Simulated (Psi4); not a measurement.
Input for Psi4:
```
memory 2 GB

molecule mol {
0 2
C     0.846922    1.666202   -0.087472
C     0.098797    0.626242    0.042347
C    -0.689093   -0.455535    0.180704
C    -0.314503   -1.747230   -0.104834
H     1.478742    2.032736    0.712299
H     0.890577    2.241590   -1.004097
H    -1.695126   -0.277397    0.547122
H     0.671379   -1.971071   -0.469908
H    -0.998312   -2.563934    0.030112
}

set {
  basis def2-sv(p)
  reference uks
}

energy('pbe')
print_variables()
```

Task: What does this run give for the nuclear repulsion energy, number of basis functions?

Result: 
| Quantity | Result |
|---|---|
| nuclear repulsion energy | 96.6893 Eh |
| number of basis functions | 66 |

The nuclear repulsion energy follows from the nuclear charges and the geometry alone, and the number of basis functions from the elements and the basis set. Neither depends on the state on which the SCF converges.
